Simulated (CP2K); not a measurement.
# C4H10S (diethyl sulfide) at revPBE-D3(BJ)/TZV2P-MOLOPT-PBE-GTH (core potential)

Aim: the energy change on altering one bond length of C4H10S (diethyl sulfide) at revPBE-D3(BJ)/TZV2P-MOLOPT-PBE-GTH (core potential), from 2 runs. 

The results are computed with CP2K 2026.2.

1 further run of the same task is left out (set aside as unsound or not needed).

### Step 1. The system as given

The species is C4H10S (15 atoms), meant as a singlet with charge 0. As SMILES, `CCSCC`. Geometry: relaxed at PBE0-D4/def2-TZVP. This is one conformer, not always the lowest.

Bond lengths: C1–C2 1.515 Å, C2–S3 1.806 Å, S3–C4 1.806 Å, C4–C5 1.515 Å, C1–H6 1.092 Å, C1–H7 1.094 Å, C1–H8 1.092 Å, C2–H9 1.093 Å, C2–H10 1.093 Å, C4–H11 1.093 Å, C4–H12 1.093 Å, C5–H13 1.092 Å, C5–H14 1.092 Å, C5–H15 1.094 Å. Some angles: C1–C2–S3 114.8°, C2–S3–C4 102.2°, S3–C4–C5 114.8°, C1–C2–H9 110.6°, C1–C2–H10 111.2°, S3–C2–H9 103.6°, S3–C2–H10 109.5°, C2–C1–H6 110.9°, C2–C1–H7 110.4°, C2–C1–H8 111.6°.

### Step 2. The energy at revPBE-D3(BJ)/TZV2P-MOLOPT-PBE-GTH (core potential)

File job.inp:

```
&GLOBAL
 PROJECT_NAME job
 RUN_TYPE ENERGY
 PRINT_LEVEL MEDIUM
&END

&FORCE_EVAL
 METHOD QS
 &DFT
  BASIS_SET_FILE_NAME BASIS_MOLOPT_UZH
  POTENTIAL_FILE_NAME POTENTIAL_UZH
  &QS
   METHOD GPW
   EPS_DEFAULT 1.0E-10
  &END
  &MGRID
   CUTOFF 400
   REL_CUTOFF 50
   NGRIDS 4
  &END
  &POISSON
   PERIODIC NONE
   POISSON_SOLVER MULTIPOLE
  &END
  &SCF
   SCF_GUESS ATOMIC
   EPS_SCF 1.0E-06
   MAX_SCF 100
   ADDED_MOS 3
   &DIAGONALIZATION
    ALGORITHM STANDARD
   &END
   &MIXING
    METHOD DIRECT_P_MIXING
    ALPHA 0.4
   &END
  &END
  &XC
   &XC_FUNCTIONAL
    &PBE
     PARAMETRIZATION REVPBE
    &END
   &END
   &VDW_POTENTIAL
    POTENTIAL_TYPE PAIR_POTENTIAL
    &PAIR_POTENTIAL
     TYPE DFTD3(BJ)
     PARAMETER_FILE_NAME dftd3.dat
     REFERENCE_FUNCTIONAL revPBE
     R_CUTOFF 15
    &END
   &END
  &END
  &PRINT
   &MOMENTS
    PERIODIC F
    REFERENCE COM
    MAX_MOMENT 1
   &END
   &MO ON
    ENERGIES T
    OCCUPATION_NUMBERS T
    NDIGITS 6
    &EACH
     QS_SCF 0
    &END
    ADD_LAST NUMERIC
   &END
   &HIRSHFELD OFF
   &END
  &END
 &END
 &SUBSYS
  &CELL
   ABC 12.3 10.1 10.4
   PERIODIC NONE
  &END
  &COORD
   SCALED T
   C    0.34235366   0.51371782   0.47010096
   C    0.42887398   0.42873762   0.40724519
   S    0.52189024   0.34994554   0.51770673
   C    0.58789024   0.49022277   0.59193750
   C    0.65337805   0.57597525   0.50085096
   H    0.29605285   0.45663861   0.54042788
   H    0.28598780   0.55210396   0.39780288
   H    0.37782520   0.59876733   0.51958173
   H    0.39176829   0.34563861   0.35618750
   H    0.47481707   0.48499505   0.33579327
   H    0.52776829   0.54882673   0.64437019
   H    0.64078455   0.44521287   0.66420673
   H    0.71401220   0.51714356   0.44975481
   H    0.60153252   0.62379703   0.42934135
   H    0.69531301   0.65436139   0.55383173
  &END
  &KIND C
   BASIS_SET TZV2P-MOLOPT-PBE-GTH-q4
   POTENTIAL GTH-PBE-q4
  &END
  &KIND S
   BASIS_SET TZV2P-MOLOPT-PBE-GTH-q6
   POTENTIAL GTH-PBE-q6
  &END
  &KIND H
   BASIS_SET TZV2P-MOLOPT-PBE-GTH-q1
   POTENTIAL GTH-PBE-q1
  &END
 &END
&END
```

On the command line:

```console
OMP_NUM_THREADS=1 cp2k.psmp job.inp > job.out
```

The program printed:

```text
CP2K| version string:                                       CP2K version 2026.2
[...]
 GLOBAL| Method name                                                        CP2K
[...]
 GLOBAL| Run type                                                         ENERGY
[...]
 DFT| Spin restricted Kohn-Sham (RKS) calculation                            RKS
 DFT| Multiplicity                                                             1
[...]
 DFT| Charge                                                                   0
[...]
 FUNCTIONAL| PBE:
[...]
 QS| Method:                                                                 GPW
[...]
 QS| Density cutoff [a.u.]:                                                200.0
[...]
 QS| Relative density cutoff [a.u.]:                                        25.0
[...]
                             - Atoms:                                         15
[...]
                             - Spherical basis functions:                    285
[...]
 Number of electrons:                                                         32
[...]
     1 P_Mix/Diag. 0.40E+00    2.6     0.67217383       -38.3465939841 -3.83E+01
[...]
    14 DIIS/Diag.  0.27E-06    3.7     0.00000027       -39.0181286030 -2.71E-12
  *** SCF run converged in    14 steps ***
[...]
  Overlap energy of the core charge distribution:               0.00000301643017
  Self energy of the core charge distribution:                -91.56283297210200
  Core Hamiltonian energy:                                     27.31025104219980
  Hartree energy:                                              38.23056985525594
  Exchange-correlation energy:                                -12.96426042071517
  Dispersion energy:                                           -0.03185912402232
  Total energy:                                               -39.01812860295360
[...]
                     Mulliken Population Analysis
 #  Atom  Element  Kind  Atomic population                           Net charge
       1     C        1          3.823988                              0.176012
       2     C        1          3.645474                              0.354526
       3     S        2          6.431849                             -0.431849
       4     C        1          3.645121                              0.354879
       5     C        1          3.823018                              0.176982
       6     H        3          1.024760                             -0.024760
       7     H        3          1.059997                             -0.059997
       8     H        3          1.099804                             -0.099804
       9     H        3          1.045771                             -0.045771
      10     H        3          1.084463                             -0.084463
      11     H        3          1.084601                             -0.084601
      12     H        3          1.046291                             -0.046291
[...]
 ENERGY| Total FORCE_EVAL ( QS ) energy [hartree]            -39.018128602953603
[...]
```

Wall time 46 s (1 thread of Arm Neoverse N1, shared host); peak memory 0.97 GiB.

### Step 3. The distorted shape

File mol.inp:

```
&GLOBAL
  PROJECT mol
  RUN_TYPE ENERGY
  PRINT_LEVEL MEDIUM
&END GLOBAL

&FORCE_EVAL
  METHOD QUICKSTEP
  &DFT
    BASIS_SET_FILE_NAME BASIS_MOLOPT_UZH
    POTENTIAL_FILE_NAME POTENTIAL_UZH
    &QS
      METHOD GPW
      EPS_DEFAULT 1.0E-10
    &END QS
    &MGRID
      CUTOFF 400
      REL_CUTOFF 50
      NGRIDS 4
    &END MGRID
    &POISSON
      PERIODIC NONE
      POISSON_SOLVER MULTIPOLE
    &END POISSON
    &SCF
      SCF_GUESS ATOMIC
      EPS_SCF 1.0E-06
      MAX_SCF 80
      ADDED_MOS 5
      &DIAGONALIZATION
        ALGORITHM STANDARD
      &END DIAGONALIZATION
      &MIXING
        METHOD DIRECT_P_MIXING
        ALPHA 0.4
      &END MIXING
    &END SCF
    &XC
      &XC_FUNCTIONAL
        &PBE
          PARAMETRIZATION REVPBE
        &END PBE
      &END XC_FUNCTIONAL
      &VDW_POTENTIAL
        POTENTIAL_TYPE PAIR_POTENTIAL
        &PAIR_POTENTIAL
          TYPE DFTD3(BJ)
          PARAMETER_FILE_NAME dftd3.dat
          REFERENCE_FUNCTIONAL revPBE
          R_CUTOFF 15
        &END PAIR_POTENTIAL
      &END VDW_POTENTIAL
    &END XC
    &PRINT
      &MOMENTS
        PERIODIC F
        REFERENCE COM
        MAX_MOMENT 1
      &END MOMENTS
      &MO ON
        ENERGIES T
        OCCUPATION_NUMBERS T
        NDIGITS 6
        &EACH
          QS_SCF 0
        &END EACH
        ADD_LAST NUMERIC
      &END MO
      &HIRSHFELD OFF
      &END HIRSHFELD
    &END PRINT
  &END DFT
  &SUBSYS
    &CELL
      ABC 12.6 10.1 10.4
      PERIODIC NONE
    &END CELL
    &COORD
      C      4.201305     5.446064     5.085178
      C      5.584795     4.330250     4.235350
      S      6.728895     3.534450     5.384150
      C      7.540695     4.951250     6.156150
      C      8.346195     5.817350     5.208850
      H      3.631805     4.869564     5.816578
      H      3.508005     5.833764     4.333278
      H      4.637605     6.305064     5.599778
      H      5.128395     3.490950     3.704350
      H      6.149895     4.898450     3.492250
      H      6.801195     5.543150     6.701450
      H      8.191295     4.496650     6.907750
      H      9.091995     5.223150     4.677450
      H      7.708495     6.300350     4.465150
      H      8.861995     6.609050     5.759850
    &END COORD
    &KIND C
      BASIS_SET TZV2P-MOLOPT-PBE-GTH-q4
      POTENTIAL GTH-PBE-q4
    &END KIND
    &KIND S
      BASIS_SET TZV2P-MOLOPT-PBE-GTH-q6
      POTENTIAL GTH-PBE-q6
    &END KIND
    &KIND H
      BASIS_SET TZV2P-MOLOPT-PBE-GTH-q1
      POTENTIAL GTH-PBE-q1
    &END KIND
  &END SUBSYS
&END FORCE_EVAL
```

On the command line:

```console
OMP_NUM_THREADS=1 cp2k.psmp -i mol.inp > mol.out 2>&1
```

The program printed:

```text
CP2K| version string:                                       CP2K version 2026.2
[...]
 GLOBAL| Method name                                                        CP2K
[...]
 GLOBAL| Run type                                                         ENERGY
[...]
 DFT| Spin restricted Kohn-Sham (RKS) calculation                            RKS
 DFT| Multiplicity                                                             1
[...]
 DFT| Charge                                                                   0
[...]
 FUNCTIONAL| PBE:
[...]
 QS| Method:                                                                 GPW
[...]
 QS| Density cutoff [a.u.]:                                                200.0
[...]
 QS| Relative density cutoff [a.u.]:                                        25.0
[...]
                             - Atoms:                                         15
[...]
                             - Spherical basis functions:                    285
[...]
 Number of electrons:                                                         32
[...]
     1 P_Mix/Diag. 0.40E+00    2.7     0.63294271       -38.1866747648 -3.82E+01
[...]
    15 DIIS/Diag.  0.71E-06    3.1     0.00000057       -38.9726752003 -1.09E-12
  *** SCF run converged in    15 steps ***
[...]
  Overlap energy of the core charge distribution:               0.00000300405748
  Self energy of the core charge distribution:                -91.56283297210200
  Core Hamiltonian energy:                                     26.93742182077058
  Hartree energy:                                              38.52109102424216
  Exchange-correlation energy:                                -12.83784859135495
  Dispersion energy:                                           -0.03050948592760
  Total energy:                                               -38.97267520031433
[...]
                     Mulliken Population Analysis
 #  Atom  Element  Kind  Atomic population                           Net charge
       1     C        1          3.937500                              0.062500
       2     C        1          3.825852                              0.174148
       3     S        2          6.395923                             -0.395923
       4     C        1          3.638624                              0.361376
       5     C        1          3.823469                              0.176531
       6     H        3          0.982978                              0.017022
       7     H        3          1.003872                             -0.003872
       8     H        3          1.064939                             -0.064939
       9     H        3          0.987397                              0.012603
      10     H        3          1.031344                             -0.031344
      11     H        3          1.079380                             -0.079380
      12     H        3          1.047812                             -0.047812
[...]
 ENERGY| Total FORCE_EVAL ( QS ) energy [hartree]            -38.972675200314335
[...]
```

Wall time 49 s (1 thread of Arm Neoverse N1, shared host); peak memory 1 GiB.

### Step 4. Results

At revPBE-D3(BJ)/TZV2P-MOLOPT-PBE-GTH (core potential):

| quantity | value |
| --- | --- |
| first shape: total energy | -39.01813 Eh |
| first shape: dipole moment | 1.64 D |
| first shape: HOMO energy | -4.87 eV |
| first shape: LUMO energy | 0.49 eV |
| first shape: HOMO–LUMO gap | 5.36 eV |
| first shape: dispersion energy | -83.65 kJ/mol |
| distorted shape: total energy | -38.97268 Eh |
| distorted shape: dipole moment | 1.48 D |
| distorted shape: HOMO energy | -4.91 eV |
| distorted shape: LUMO energy | -0.32 eV |
| distorted shape: HOMO–LUMO gap | 4.60 eV |
| distorted shape: dispersion energy | -80.10 kJ/mol |
| energy change with the C1–C2 bond stretched from 1.515 to 1.970 Å | 1.237 eV |

With the C1–C2 bond stretched from 1.515 to 1.970 Å the energy rises by 1.24 eV (29 kcal/mol). The first shape isn't relaxed at this level, so the change isn't measured from a minimum.
